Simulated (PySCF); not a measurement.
Static response to an electric field

Species: diethylphosphine, C4H11P.
Geometry (GFN2-xTB, normal-mode sample at 600 K, Å), atoms numbered from 1 in this order:
```xyz
16
C4H11P angstrom
C     -2.7883   -0.2901    0.3808
C     -1.4831    0.4246    0.0252
P      0.0678   -0.6739    0.0818
C      1.5222    0.3885   -0.4129
C      2.8167   -0.3121   -0.7253
H     -3.5887    0.5078    0.2075
H     -2.9349   -1.0355   -0.4657
H     -2.8611   -0.9348    1.2253
H     -1.5504    1.0488   -0.9142
H     -1.2409    1.1803    0.8394
H     -0.1445   -1.0547   -1.2890
H      1.7332    1.1077    0.3677
H      1.1640    1.0466   -1.2338
H      3.0605   -1.0172    0.0690
H      2.6316   -0.9583   -1.6411
H      3.5203    0.5407   -1.0828
```

Level: CAM-B3LYP/def2-SVPD (PySCF), static field, nuclei fixed, core orbitals frozen in the response. The polarisability tensor in these axes (au):

```
x   101.20  -0.32  -5.86
y    -0.32  73.97   0.02
z    -5.86   0.02  68.94
```

Problem. Diagonalise the tensor; give its mean and Δα, where Δα² is half the sum of the squared differences of the eigenvalues.

Solution. Principal values 67.91, 73.97 and 102.23 au; mean 81.37 au = 12.06 Å³ = 13.42 × 10⁻⁴⁰ C²·m²/J; Δα = 31.73 au (39 % of the mean).

Problem. What is the dipole moment, and where does it point?

Solution. (-0.09, 1.26, -0.58) D, 1.39 D in size, pointing from the negative to the positive side. Measured along this direction, the outermost atoms are H8 and H14 at the negative end and H9 and H13 at the positive end.

Problem. Along which axes do the principal values lie, and how far do the nuclei extend along each?

Solution. Largest value along (0.98, -0.01, -0.17), where the nuclei span 7.22 Å; middle along (0.01, 1.00, -0.01), 2.22 Å; least along (0.17, 0.01, 0.98), 2.01 Å. The response follows the extents in order.

Problem. In TDDFT the mean static polarisability is Σ f/ω² over all singlet excitations (ω in hartree). How much of it do the 5 lowest give? Their energies (eV) and oscillator strengths: 5.98, 0.0377; 6.50, 0.1070; 7.03, 0.0305; 7.40, 0.0903; 7.79, 0.0134.

Solution. They add up to 4.50 au, 5.5 % of the 81.37 au; the largest single term is 1.87 au, from the state at 6.50 eV. Terms in order: 0.78, 1.87, 0.46, 1.22, 0.16 au. Higher excitations give the rest. The strengths listed sum to 0.279.

Problem. What would n − 1 = 2πNα be for an ideal gas of these molecules at 298.15 K and 1 atm, electronic part alone?

Solution. N = p/kT = 2.4615 × 10¹⁹ cm⁻³, so n − 1 = 2π × N × 12.06 × 10⁻²⁴ cm³ = 1865 × 10⁻⁶ at long wavelengths, for an ideal gas.

This is a thermally displaced structure (GFN2-xTB, normal-mode sample at 600 K), isolated molecule.

Run time: the TDDFT CAM-B3LYP/def2-SVPD run behind this (16 atoms in its input) needed 24 s of wall time on one thread of Arm Neoverse V1, with a peak memory of 0.94 GiB. The host was shared with other jobs, which can slow a run.
